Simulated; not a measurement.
Born–Oppenheimer molecular dynamics of BH$_{8}$NSi (11 atoms, charge 0, multiplicity 1). It starts at the highest image of a converged band. Of that band: The profile has 2 maxima (images 1, 6) with wells between them (image 3): this band takes more than one step, which may be the mechanism or a detour left from its start path. Neighbouring images differ by up to 2.0 eV, so the band resolves the path poorly. A vibrational analysis at the climbing image gives one clearly imaginary mode, 1825i cm⁻¹: a first-order saddle point.

Method: RHF/cc-pVDZ.

| Item | Value |
| --- | --- |
| ensemble | NVE (velocity Verlet) |
| time step | 0.5 fs |
| steps asked | 200 |
| starting velocities drawn for | 100 K |
| seed | 2521 |

Frames 2.5 fs apart, positions in Å.

Velocities at 55 fs (Å/ps):

```
B 7.26 9.33 -5.12
H -25.74 -18.83 14.47
H -8.39 32.02 17.31
H -11.43 3.72 -8.62
N 3.66 -3.33 4.52
H -50.17 -46.70 27.06
Si -0.81 -0.19 -3.19
H -6.60 1.60 8.47
H 17.59 -13.62 15.60
H -31.30 14.75 6.99
H 10.07 -21.34 -0.17
```

```xyz
11
Properties=species:S:1:pos:R:3 time_fs=55 energy_less_start_eV=-0.595 T=612
B 0.088 0.248 0.058
H -0.971 0.397 0.535
H 1.107 0.604 0.546
H 0.261 -0.185 -1.022
N -0.121 -2.071 1.086
H -0.423 -2.580 0.236
Si 1.350 -2.246 1.918
H 1.846 -3.612 2.295
H 2.166 -1.768 0.750
H 1.448 -1.371 3.064
H -0.923 -2.072 1.861
11
Properties=species:S:1:pos:R:3 time_fs=57.5 energy_less_start_eV=-0.890 T=860
B 0.105 0.270 0.046
H -1.034 0.363 0.566
H 1.087 0.691 0.603
H 0.225 -0.180 -1.061
N -0.123 -2.080 1.100
H -0.521 -2.675 0.348
Si 1.351 -2.247 1.909
H 1.819 -3.606 2.321
H 2.233 -1.807 0.806
H 1.363 -1.327 3.092
H -0.850 -2.123 1.785
11
Properties=species:S:1:pos:R:3 time_fs=60 energy_less_start_eV=-0.667 T=674
B 0.117 0.289 0.038
H -1.036 0.351 0.560
H 1.056 0.779 0.663
H 0.183 -0.169 -1.102
N -0.136 -2.093 1.110
H -0.545 -2.737 0.493
Si 1.357 -2.249 1.899
H 1.777 -3.600 2.356
H 2.345 -1.845 0.883
H 1.272 -1.296 3.106
H -0.831 -2.147 1.737
11
Properties=species:S:1:pos:R:3 time_fs=62.5 energy_less_start_eV=-0.849 T=828
B 0.120 0.307 0.032
H -0.970 0.361 0.514
H 1.002 0.843 0.693
H 0.155 -0.135 -1.107
N -0.150 -2.105 1.113
H -0.522 -2.843 0.547
Si 1.367 -2.249 1.890
H 1.723 -3.601 2.401
H 2.480 -1.875 0.969
H 1.192 -1.301 3.077
H -0.951 -2.123 1.846
11
Properties=species:S:1:pos:R:3 time_fs=65 energy_less_start_eV=-0.725 T=724
B 0.120 0.325 0.027
H -0.919 0.390 0.466
H 0.947 0.875 0.687
H 0.159 -0.085 -1.083
N -0.179 -2.118 1.122
H -0.458 -2.955 0.548
Si 1.379 -2.249 1.885
H 1.662 -3.608 2.450
H 2.603 -1.898 1.062
H 1.137 -1.330 3.017
H -0.964 -2.055 1.885
11
Properties=species:S:1:pos:R:3 time_fs=67.5 energy_less_start_eV=-0.694 T=694
B 0.121 0.343 0.021
H -0.971 0.435 0.455
H 0.931 0.889 0.668
H 0.201 -0.041 -1.077
N -0.219 -2.139 1.132
H -0.369 -2.981 0.582
Si 1.393 -2.250 1.881
H 1.598 -3.613 2.492
H 2.683 -1.919 1.159
H 1.115 -1.348 2.967
H -0.859 -1.983 1.813
11
Properties=species:S:1:pos:R:3 time_fs=70 energy_less_start_eV=-0.538 T=560
B 0.114 0.362 0.017
H -1.059 0.486 0.453
H 0.970 0.894 0.659
H 0.277 -0.016 -1.109
N -0.244 -2.163 1.131
H -0.326 -2.978 0.626
Si 1.407 -2.252 1.879
H 1.539 -3.610 2.518
H 2.714 -1.939 1.245
H 1.122 -1.324 2.966
H -0.873 -1.899 1.836
11
Properties=species:S:1:pos:R:3 time_fs=72.5 energy_less_start_eV=-0.379 T=426
B 0.098 0.384 0.014
H -1.086 0.530 0.422
H 1.029 0.879 0.655
H 0.360 -0.001 -1.134
N -0.250 -2.180 1.126
H -0.381 -3.055 0.625
Si 1.417 -2.254 1.879
H 1.492 -3.600 2.525
H 2.718 -1.954 1.296
H 1.159 -1.270 2.997
H -0.963 -1.843 1.889
11
Properties=species:S:1:pos:R:3 time_fs=75 energy_less_start_eV=-0.632 T=641
B 0.078 0.409 0.009
H -1.042 0.566 0.363
H 1.056 0.830 0.646
H 0.422 0.021 -1.112
N -0.250 -2.192 1.127
H -0.505 -3.104 0.647
Si 1.423 -2.256 1.884
H 1.466 -3.593 2.519
H 2.721 -1.960 1.290
H 1.228 -1.224 3.017
H -0.957 -1.884 1.806
11
Properties=species:S:1:pos:R:3 time_fs=77.5 energy_less_start_eV=-0.561 T=583
B 0.067 0.435 0.001
H -1.012 0.604 0.304
H 1.035 0.758 0.639
H 0.446 0.046 -1.056
N -0.243 -2.208 1.124
H -0.625 -3.044 0.725
Si 1.423 -2.258 1.893
H 1.466 -3.600 2.512
H 2.722 -1.963 1.228
H 1.317 -1.211 3.000
H -0.933 -1.953 1.698
11
Properties=species:S:1:pos:R:3 time_fs=80 energy_less_start_eV=-0.637 T=646
B 0.067 0.458 -0.011
H -1.067 0.659 0.268
H 0.992 0.690 0.668
H 0.439 0.058 -1.030
N -0.222 -2.227 1.113
H -0.711 -3.003 0.773
Si 1.419 -2.258 1.905
H 1.495 -3.619 2.508
H 2.691 -1.972 1.127
H 1.410 -1.225 2.955
H -1.023 -1.934 1.729
11
Properties=species:S:1:pos:R:3 time_fs=82.5 energy_less_start_eV=-0.647 T=657
B 0.069 0.480 -0.022
H -1.135 0.725 0.236
H 0.960 0.643 0.753
H 0.417 0.050 -1.077
N -0.203 -2.237 1.107
H -0.751 -3.050 0.753
Si 1.412 -2.260 1.917
H 1.550 -3.635 2.507
H 2.609 -1.995 1.012
H 1.492 -1.233 2.920
H -1.019 -1.878 1.754
```

Of the whole run (100 fs, mean temperature of the second half 657 K): The conserved energy stayed within 0.69 meV per atom of its start (net change 0.061 meV per atom), so the integration is sound. The kinetic energy rose, since the run started high on the potential surface and went downhill. It ends in pieces (BH3 + H5NSi), so much of that is their flight and rotation, not heat. A run of 0.1 ps of so small a system gives no equilibrium averages. The orbitals stay closed-shell, which can raise the energy where a bond breaks towards radicals; this wasn't checked here.

The run took 4.6 min on 1 thread of Arm Neoverse V1 (shared host), peak memory 0.14 GiB.
